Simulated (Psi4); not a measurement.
**[HSO2]− (SMILES O=[SH][O-]) at TPSS/2ZaPa-NR (sweep point 1)**

What is the vertical ionisation energy of [HSO2]− at TPSS/2ZaPa-NR (sweep point 1)? 

Program for the calculation: Psi4 1.11.

### Step 1. The molecule

[HSO2]− has 4 atoms, charge -1, and is taken as a singlet. As SMILES, `O=[SH][O-]`. The coordinates come from a GFN2-xTB relaxation.

Bond lengths: O1–S2 1.485 Å, S2–O3 1.486 Å, S2–H4 1.617 Å. Angles: O1–S2–O3 112.7°, O1–S2–H4 101.0°, O3–S2–H4 101.0°.

### Step 2. A single-point energy at TPSS/2ZaPa-NR (sweep point 1)

The input, job.py:

```python
import psi4

psi4.set_memory('1600 MB')
psi4.set_num_threads(1)
psi4.set_output_file('ho2s.out', False)

geom = psi4.geometry("""
-1 1
O     -1.198220     0.078790     0.730410
S     -0.199070    -0.294820    -0.302710
O      1.007500    -0.941190     0.274450
H      0.389790     1.157220    -0.702150
symmetry c1
""")

psi4.set_options(dict(puream=True, scf_type='pk', dft_radial_points=99, dft_spherical_points=590))

result, w = psi4.energy('tpss/2ZaPa-NR', return_wfn=True)
print('E =', round(result, 9))
```

Started as:

```console
$ python job.py
```

ho2s.out, cut to the lines that bear on the results:

```text
[...]
  Running in c1 symmetry.
[...]
  Nuclear repulsion =  113.677888578543232
[...]
  Multiplicity = 1
[...]
  Nalpha       = 17
  Nbeta        = 17
[...]
    Number of basis functions: 69
[...]
   @RKS iter   1:  -548.88723175189796    2.90884e-01   1.50322e-02 DIIS/ADIIS
[...]
   @RKS iter  10:  -549.33435647864735   -1.68079e-07   6.84002e-07 DIIS
[...]
    Orbital Energies [Eh]
    ---------------------
    Doubly Occupied:
       1A    -88.275094     2A    -18.659325     3A    -18.659270
       4A     -7.627246     5A     -5.607414     6A     -5.606883
       7A     -5.599945     8A     -0.786554     9A     -0.694878
      10A     -0.350656    11A     -0.211956    12A     -0.177903
      13A     -0.175255    14A     -0.060353    15A     -0.058335
      16A     -0.040296    17A      0.020252
[...]
  @RKS Final Energy:  -549.33435647864735
   => Energetics <=
    Nuclear Repulsion Energy =            113.6778885785432323
    One-Electron Energy =                -991.1913262045361535
    Two-Electron Energy =                 371.7182455498684703
    DFT Exchange-Correlation Energy =     -43.5391644025229070
    Empirical Dispersion Energy =           0.0000000000000000
    VV10 Nonlocal Energy =                  0.0000000000000000
    Total Energy =                       -549.3343564786473507
[...]
 Multipole Moments:
 ------------------------------------------------------------------------------------
     Multipole            Electronic (a.u.)      Nuclear  (a.u.)        Total (a.u.)
 ------------------------------------------------------------------------------------
 L = 1.  Multiply by 2.5417464519 to convert [e a0] to [Debye]
 Dipole X            :         -0.7178111            0.4944328           -0.2233783
 Dipole Y            :         -1.6558061            1.4033750           -0.2524310
 Dipole Z            :          0.2376550           -0.7466108           -0.5089558
 Magnitude           :                                                    0.6104550
[...]
```

Standard output:

```text
E = -549.334356479
```

Run time: 19 s. Hardware: 1 thread of Intel Xeon Platinum 8488C (Sapphire Rapids), shared host; peak memory 0.81 GiB.

### Step 3. Doublet neutral HSO2, same level

The input, calc.py:

```python
import psi4

psi4.set_memory(1600000000)
psi4.set_num_threads(1)
psi4.core.set_output_file('psi4.out', False)

geom = psi4.geometry("""
0 2
O     -1.198220     0.078790     0.730410
S     -0.199070    -0.294820    -0.302710
O      1.007500    -0.941190     0.274450
H      0.389790     1.157220    -0.702150
symmetry c1
""")

options = {'basis': '2ZaPa-NR', 'reference': 'uks', 'puream': True, 'scf_type': 'pk', 'dft_radial_points': 99, 'dft_spherical_points': 590, 'maxiter': 150}
psi4.set_options(options)

result = psi4.energy("tpss", molecule=geom)
print(f'total energy {result:.8f} hartree = {result * 27.211386:.5f} eV')
```

Started as:

```console
$ python calc.py
```

psi4.out, cut to the lines that bear on the results:

```text
[...]
  Running in c1 symmetry.
[...]
  Nuclear repulsion =  113.677888578543232
[...]
  Multiplicity = 2
[...]
  Nalpha       = 17
  Nbeta        = 16
[...]
    Number of basis functions: 69
[...]
   @UKS iter   1:  -548.87604694709739    3.02069e-01   1.36283e-02 ADIIS/DIIS
[...]
   @UKS iter  12:  -549.23639023779390   -7.72161e-09   2.62824e-07 DIIS
[...]
   @S^2 Observed:                7.626924417E-01
[...]
    Orbital Energies [Eh]
    ---------------------
    Alpha Occupied:
       1A    -88.557438     2A    -18.943621     3A    -18.943614
       4A     -7.910123     5A     -5.889188     6A     -5.888111
       7A     -5.886335     8A     -1.062916     9A     -0.972313
      10A     -0.631382    11A     -0.491034    12A     -0.446526
      13A     -0.443655    14A     -0.335878    15A     -0.328753
      16A     -0.303379    17A     -0.273333
    Alpha Virtual:
      18A     -0.094197    19A     -0.021633    20A     -0.017443
      21A      0.019141    22A      0.035395    23A      0.075043
      24A      0.078215    25A      0.100732    26A      0.131765
[...]
  @UKS Final Energy:  -549.23639023779390
   => Energetics <=
    Nuclear Repulsion Energy =            113.6778885785432323
    One-Electron Energy =                -982.1522131744216040
    Two-Electron Energy =                 362.4679477027755183
    DFT Exchange-Correlation Energy =     -43.2300133446910593
    Empirical Dispersion Energy =           0.0000000000000000
    VV10 Nonlocal Energy =                  0.0000000000000000
    Total Energy =                       -549.2363902377938985
[...]
 Multipole Moments:
 ------------------------------------------------------------------------------------
     Multipole            Electronic (a.u.)      Nuclear  (a.u.)        Total (a.u.)
 ------------------------------------------------------------------------------------
 L = 1.  Multiply by 2.5417464519 to convert [e a0] to [Debye]
 Dipole X            :         -0.4831359            0.4944328            0.0112969
 Dipole Y            :         -0.9403221            1.4033750            0.4630530
 Dipole Z            :         -0.2307412           -0.7466108           -0.9773520
 Magnitude           :                                                    1.0815556
[...]
```

The script printed:

```text
total energy -549.23639024 hartree = -14945.48342 eV
```

Run time: 32 s. Hardware: 1 thread of Intel Xeon Platinum 8488C (Sapphire Rapids), shared host; peak memory 0.81 GiB.

### Step 4. What came out

At TPSS/2ZaPa-NR (sweep point 1):

| quantity | value |
| --- | --- |
| singlet [HSO2]−: total energy | -549.33436 Eh |
| singlet [HSO2]−: HOMO energy | 0.55 eV |
| singlet [HSO2]−: LUMO energy | 3.26 eV |
| singlet [HSO2]−: HOMO–LUMO gap (to an unbound level, set by the basis) | 2.71 eV |
| doublet neutral HSO2: total energy | -549.23639 Eh |
| doublet neutral HSO2: dipole moment | 2.75 D |
| doublet neutral HSO2: HOMO energy (highest over α and β) | -7.44 eV |
| doublet neutral HSO2: LUMO energy (lowest over α and β) | -5.97 eV |
| doublet neutral HSO2: ⟨S²⟩ | 0.763 |
| vertical detachment energy (to the doublet neutral) | 2.666 eV |

What this shows: Removing an electron at fixed nuclei costs 2.67 eV (257 kJ/mol). −ε(HOMO) before ionisation, -0.55 eV, is 3.22 eV below this ionisation energy. The HOMO (singlet [HSO2]−) lies at positive energy, 0.55 eV, as semi-local functionals often give for anions; only total energies tell whether the electron is bound.
